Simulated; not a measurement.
**BN⁻, sextet: the ladder up to UCCSDT(Q)**

Geometry: that of the BN⁻, quartet, kept fixed.

```yaml
atoms:
  - { symbol: B, position_ang: [0.0000, 0.0000, 0.0000] }
  - { symbol: N, position_ang: [0.0000, 0.0000, 1.4123] }
```

Basis aug-cc-pVDZ. Only valence electrons are correlated (noble-gas cores frozen), which leaves 9 electrons in 44 orbitals. R marks a restricted (for open shells ROHF) determinant, U an unrestricted one. Active spaces: valence = (9e, 8o) chosen from the atoms' valence shells. This anion state lies near or above the neutral species, so the extra electron is weakly bound or unbound and the energies hang on the diffuse functions.

Full CI isn't at hand for all of this; UCCSDT(Q) serves as the reference, and is uncertain by about the last step of the cluster series. The frozen core follows each run's orbitals, which can shift R against U totals by a few meV.

For open shells CISD is restricted-active-space CI with the open shells as a complete middle space.

```
UHF ⟨S²⟩                          : 8.763
T1 diagnostic (RCCSD)             : 0.0324
largest doubles amplitude (RCCSD) : 0.112
T1 diagnostic (UCCSD)             : 0.0304
```

| level | E − E(RHF) (eV) |
| --- | --- |
| UHF | -0.1707 |
| RMP2 | -3.9363 |
| UMP2 | -3.9319 |
| RCCSD | -4.6667 |
| UCCSD | -4.6704 |
| RCCSD(T) | -4.8008 |
| UCCSD(T) | -4.8022 |

(1) Estimate how far UCCSDT(Q) in aug-cc-pVDZ lies from RCCSD(T). The table doesn't fix it; the size of (T) and the diagnostics are the guide.

(1) UCCSDT(Q) in aug-cc-pVDZ lies 1.00 kcal/mol below RCCSD(T), which is 32 % of the (T) step (-3.09 kcal/mol). T1 is raised, and the rest is a large part of (T). The miss exceeds 1 kcal/mol.

The other levels:

```tsv
level	E − E(UCCSDT(Q)) (kcal/mol)	share of correlation (%)	wall time
CISD	8.59	92.31	32 s
BCCD(T)	1.03	99.08	32 s
RCCSDT	0.22	99.80	–
UCCSDT	0.18	99.84	–
RCCSDT(Q)	0.07	99.94	1.9 min
CASSCF (valence space)	100.20	10.31	–
NEVPT2 (valence space)	24.89	77.72	10 s
MRCISD (valence space)	8.43	92.45	–
MRCISD+Q (valence space)	1.58	98.59	16 s
```

The correlation energy at UCCSDT(Q), counted from RHF, is -4.844 eV. That run took 1.7 min on 1 thread of AMD EPYC, shared host.

Times hold each run's SCF and search for its determinant on a shared host, so for small cases they say little of a method's own cost; they ran on 1 thread of AMD EPYC.

Natural occupations of CASSCF (valence space) about the gap: 1.997 1.986 1.001 1.001 1.000 0.999 0.999 0.015; effectively unpaired electrons, Σ n²(2−n)², 5.00.
